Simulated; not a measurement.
Input (X2C-CCSD(T)/cc-pVTZ-DK):

Input:
```yaml
crystal:
  periodic: [false, false, false]
  atoms:
    - {symbol: O, position_ang: [0.82448034, -0.71617835, -0.05253853]}
    - {symbol: C, position_ang: [-0.34237428, -0.21782999, 0.00514315]}
    - {symbol: O, position_ang: [-0.61283652, 1.00175597, 0.05424341]}
    - {symbol: H, position_ang: [1.56965726, -0.07432635, -0.05830396]}
    - {symbol: H, position_ang: [-1.20856211, -0.90331471, 0.01380597]}
basis:
  gaussian:
    orbitals: cc-pVTZ-DK
total_charge: 1
magnetization: {spin_polarized: true, initial_magnetization: 1}
correlation: {method: ccsd_t, electrons: outside_noble_gas}
```

Output:

```
WARN dft: RAYON_NUM_THREADS=1 ignored (pool sized by the plan → 1); use --threads N
Functional definition: HF
integrals: 0.28 GiB planned
704 factors; integrals over basis functions are off by at most 1.2e-3 eV
mean field: 0.26 GiB planned
mean field evaluation 1: about -5126.4269 eV, gradient 3.6e1 eV
mean field evaluation 2: about -5126.4288 eV, gradient 3.6e1 eV
mean field evaluation 4: about -5131.8500 eV, gradient 4.5e0 eV
mean field evaluation 8: about -5132.2830 eV, gradient 4.1e-1 eV
mean field evaluation 16: about -5130.0313 eV, gradient 2.4e1 eV
mean field evaluation 32: about -5131.1425 eV, gradient 1.2e0 eV
mean field evaluation 64: about -5131.0563 eV, gradient 2.0e-2 eV
mean field evaluation 96: about -5131.0728 eV, gradient 1.2e1 eV
mean field -5132.28894763 eV, -188.6081400350 hartree, gradient 7.4e-6 eV, S^2 0.763008; 6 other end points of the search recorded, 0 dependent functions left out
determinant -5132.28894763 eV, -188.6081400350 hartree, with singles and doubles -5148.13790798 eV, -189.1905785852 hartree
determinant -5131.05630194 eV, -188.5628411414 hartree, with singles and doubles -5146.90904071 eV, -189.1454185457 hartree
3 core orbitals not correlated
reference -5132.28894763 eV, -188.6081400350 hartree; 9, 8 occupied and 106, 107 virtual orbitals, 704 factors
second order -15.22807455 eV of doubles, -0.00000000 eV of singles
coupled cluster: 0.80 GiB planned
cycle   1  -15.73942995 eV  change    -1.5e0 eV  update   2.1e-2
cycle   2  -15.78128900 eV  change   -4.2e-2 eV  update   4.9e-3
cycle   3  -15.78036294 eV  change    9.3e-4 eV  update   2.4e-3
cycle   4  -15.78329491 eV  change   -2.9e-3 eV  update   1.2e-3
cycle   5  -15.78446435 eV  change   -1.2e-3 eV  update   6.6e-4
cycle   6  -15.78521233 eV  change   -7.5e-4 eV  update   2.7e-4
cycle   7  -15.78534243 eV  change   -1.3e-4 eV  update   1.0e-4
cycle   8  -15.78536094 eV  change   -1.9e-5 eV  update   5.5e-5
cycle   9  -15.78534866 eV  change    1.2e-5 eV  update   3.1e-5
cycle  10  -15.78532558 eV  change    2.3e-5 eV  update   2.2e-5
cycle  11  -15.78534185 eV  change   -1.6e-5 eV  update   1.3e-5
perturbative correction -0.62478289 eV, -0.0229603479 hartree
Total energy: -5148.69907237 eV, -189.2112009960 hartree
Relativity: scalar
```
